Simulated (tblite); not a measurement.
# IPEA1-xTB run of C3H3NS (isothiazole)

Aim: the vertical singlet–triplet gap of C3H3NS (isothiazole) at IPEA1-xTB, from 2 runs. 

The calculation is run with tblite 0.8.0.

24 further runs of the same task are left out: 24 set aside as unsound or not needed.

## (1) The structure to begin with

C3H3NS has 8 atoms, charge 0, and is taken as a singlet. SMILES: `c1cnsc1`. Geometry: relaxed at GFN2-xTB.

Bond lengths: C1–C2 1.409 Å, C2–N3 1.306 Å, N3–S4 1.629 Å, C1–C5 1.364 Å, S4–C5 1.713 Å, C1–H6 1.074 Å, C2–H7 1.076 Å, C5–H8 1.070 Å. Some angles: C1–C2–N3 116.0°, C2–C1–C5 109.7°, C2–N3–S4 111.0°, N3–S4–C5 93.9°, C1–C5–S4 109.4°, C1–C2–H7 125.4°, N3–C2–H7 118.6°, C2–C1–H6 124.9°, C5–C1–H6 125.4°, C1–C5–H8 129.5°.

## (2) Energy and forces at IPEA1-xTB

The input, start.xyz:

```xyz
8

C     -0.260580     0.537330     0.458660
C      1.037650    -0.007230     0.392850
N      1.223050    -0.937810    -0.503990
S     -0.147460    -1.228760    -1.334810
C     -1.057830    -0.061300    -0.472600
H     -0.570810     1.306890     1.140040
H      1.867090     0.281730     1.014290
H     -2.091110     0.109140    -0.694430
```

The input, run.py:

```python
import json
import numpy as np
from tblite.interface import Calculator
from tblite.interface import symbols_to_numbers

symbols = list(map(str, np.loadtxt("start.xyz", skiprows=2, usecols=0, dtype=str, ndmin=1)))
numbers = np.array(symbols_to_numbers(symbols))
positions = np.loadtxt("start.xyz", skiprows=2, usecols=(1, 2, 3), ndmin=2) / 0.529177210903

calculator = Calculator("IPEA1-xTB", numbers, positions, charge=0, uhf=0)
calculator.set("accuracy", 0.1)
calculator.add("spin-polarization", 1.0)
wfn = calculator.singlepoint()

print(f"Energy: {wfn.get('energy') * 27.211386:.8f} eV")
eps = np.atleast_2d(wfn.get("orbital-energies")) * 27.211386
occ = np.atleast_2d(wfn.get("orbital-occupations"))
filled = occ.sum(axis=0) if eps.shape[0] == 1 else occ[0]
homo = np.nonzero(filled > 0.5)[0].max()
print(f"HOMO {eps[0, homo]:.4f} eV")
if homo + 1 < eps.shape[1]:
    print(f"LUMO {eps[0, homo + 1]:.4f} eV, gap {eps[0, homo + 1] - eps[0, homo]:.4f} eV")
mu = wfn.get("dipole") * 2.541746
print(f"|mu|: {np.linalg.norm(mu):.4f} D, components " + " ".join(f"{c:.4f}" for c in mu))
q = wfn.get("charges")
g = wfn.get("gradient")
print("atom     charge      dE/dx        dE/dy        dE/dz   (Eh/bohr)")
for i, s in enumerate(symbols):
    print(f"{s:<2}{i + 1:<3} {q[i]:9.4f} {g[i, 0]:12.7f} {g[i, 1]:12.7f} {g[i, 2]:12.7f}")
print(f"gradient norm {np.linalg.norm(g):.6f} Eh/bohr")
out = {k: np.asarray(wfn.get(k)).tolist() for k in ("energy", "gradient", "charges", "dipole", "orbital-energies", "orbital-occupations")}
out.update(symbols=symbols, positions=(positions * 0.529177210903).tolist())
json.dump(out, open("results.json", "w"))
```

Started as:

```sh
$ python run.py
```

What it wrote:

```text
------------------------------------------------------------
  cycle        total energy    energy error   density error
------------------------------------------------------------
      1     -16.23353081345  -1.6484758E+01   3.8964312E-01
      2     -16.27308747846  -3.9556665E-02   2.5964950E-01
      3     -16.25699631960   1.6091159E-02   1.8912784E-01
      4     -16.40179335313  -1.4479703E-01   6.7009847E-02
      5     -16.43225712841  -3.0463775E-02   8.0644135E-03
      6     -16.43282984145  -5.7271304E-04   2.5245268E-03
      7     -16.43286529917  -3.5457721E-05   8.0359735E-04
      8     -16.43286651812  -1.2189499E-06   3.1446586E-04
      9     -16.43286698407  -4.6594790E-07   1.4739629E-04
     10     -16.43286703795  -5.3881138E-08   7.4977436E-06
     11     -16.43286703813  -1.8252777E-10   2.6013385E-06
     12     -16.43286703818  -4.7105431E-11   4.9500071E-07
------------------------------------------------------------

 total:                                   0.025 sec
Energy: -447.16108806 eV
HOMO -11.6973 eV
LUMO -6.9937 eV, gap 4.7037 eV
|mu|: 3.4401 D, components -2.4385 2.0892 1.2341
atom     charge      dE/dx        dE/dy        dE/dz   (Eh/bohr)
C 1     -0.0348    0.0047820    0.0095286    0.0118326
C 2      0.0522   -0.0041888    0.0086942    0.0073552
N 3     -0.2481   -0.0136673   -0.0053728   -0.0109377
S 4      0.0701    0.0100795   -0.0032308    0.0006570
C 5     -0.0017    0.0021177   -0.0064297   -0.0059783
H 6      0.0532    0.0005040   -0.0021313   -0.0019969
H 7      0.0477   -0.0001957   -0.0017956   -0.0019011
H 8      0.0614    0.0005685    0.0007373    0.0009692
gradient norm 0.030785 Eh/bohr
```

Wall time 0.43 s (1 thread of Intel Xeon at 2.50GHz (Skylake/Cascade Lake), shared host).

## (3) The triplet, same level

The input, calc.py:

```python
# IPEA1-xTB energy and gradient
import json
import numpy as np
from tblite.interface import Calculator

symbols = ["C", "C", "N", "S", "C", "H", "H", "H"]
numbers = np.array([6, 6, 7, 16, 6, 1, 1, 1])
positions = np.array([
    [-0.260580, 0.537330, 0.458660],
    [1.037650, -0.007230, 0.392850],
    [1.223050, -0.937810, -0.503990],
    [-0.147460, -1.228760, -1.334810],
    [-1.057830, -0.061300, -0.472600],
    [-0.570810, 1.306890, 1.140040],
    [1.867090, 0.281730, 1.014290],
    [-2.091110, 0.109140, -0.694430],
]) / 0.529177210903  # angstrom to bohr

calculator = Calculator("IPEA1-xTB", numbers, positions, charge=0, uhf=2)
calculator.set("verbosity", 0)
calculator.set("accuracy", 0.1)
calculator.add("spin-polarization", 1.0)
wfn = calculator.singlepoint()

print(f"Total energy: {wfn.get('energy') * 27.211386:.8f} eV")
eps = np.atleast_2d(wfn.get("orbital-energies")) * 27.211386
occ = np.atleast_2d(wfn.get("orbital-occupations"))
filled = occ.sum(axis=0) if eps.shape[0] == 1 else occ[0]
homo = np.nonzero(filled > 0.5)[0].max()
print(f"HOMO {eps[0, homo]:.4f} eV")
if homo + 1 < eps.shape[1]:
    print(f"LUMO {eps[0, homo + 1]:.4f} eV, gap {eps[0, homo + 1] - eps[0, homo]:.4f} eV")
mu = wfn.get("dipole") * 2.541746
print(f"Dipole moment: {np.linalg.norm(mu):.4f} D, components " + " ".join(f"{c:.4f}" for c in mu))
q = wfn.get("charges")
g = wfn.get("gradient")
print("atom     charge      dE/dx        dE/dy        dE/dz   (Eh/bohr)")
for i, s in enumerate(symbols):
    print(f"{s:<2}{i + 1:<3} {q[i]:9.4f} {g[i, 0]:12.7f} {g[i, 1]:12.7f} {g[i, 2]:12.7f}")
print(f"gradient norm {np.linalg.norm(g):.6f} Eh/bohr")
out = {k: np.asarray(wfn.get(k)).tolist() for k in ("energy", "gradient", "charges", "dipole", "orbital-energies", "orbital-occupations")}
out.update(symbols=symbols, positions=(positions * 0.529177210903).tolist())
json.dump(out, open("results.json", "w"))
```

Started as:

```sh
$ python calc.py
```

What it wrote:

```text
Total energy: -442.56164817 eV
HOMO -7.1132 eV
LUMO -6.1941 eV, gap 0.9191 eV
Dipole moment: 3.5137 D, components -2.3894 2.1897 1.3571
atom     charge      dE/dx        dE/dy        dE/dz   (Eh/bohr)
C 1     -0.0195   -0.0358776   -0.0041519   -0.0181553
C 2      0.0496    0.0198199   -0.0561618   -0.0509026
N 3     -0.2715   -0.0290172    0.0509881    0.0419407
S 4      0.1195   -0.0071302    0.0281274    0.0264612
C 5     -0.0309    0.0512636   -0.0159264    0.0032484
H 6      0.0553    0.0004969   -0.0019777   -0.0018482
H 7      0.0457   -0.0001409   -0.0017152   -0.0018235
H 8      0.0519    0.0005854    0.0008174    0.0010794
gradient norm 0.131997 Eh/bohr
```

Run time: 0.37 s. Hardware: 1 thread of Intel Xeon at 2.50GHz (Skylake/Cascade Lake), shared host.

## (4) What came out

At IPEA1-xTB:

| quantity | value |
| --- | --- |
| singlet: total energy | -16.43287 Eh |
| singlet: dipole moment | 3.44 D |
| singlet: HOMO energy | -11.70 eV |
| singlet: LUMO energy | -6.99 eV |
| singlet: HOMO–LUMO gap | 4.70 eV |
| singlet: largest force on an atom | 0.942 eV/Å |
| triplet: total energy | -16.26384 Eh |
| triplet: dipole moment | 3.51 D |
| triplet: HOMO energy (as the program lists it) | -7.11 eV |
| triplet: LUMO energy (as the program lists it) | -6.19 eV |
| triplet: largest force on an atom | 4.029 eV/Å |
| vertical energy of the triplet above the singlet | 4.599 eV |

In words: At this shape the triplet lies 4.60 eV (106 kcal/mol) above the singlet. The largest force (singlet) is 0.94 eV/Å: the shape isn't a stationary point for this species at this level. Mulliken charges (singlet) run from -0.25 on N3 to +0.07 on S4. Mulliken charges (triplet) run from -0.27 on N3 to +0.12 on S4.
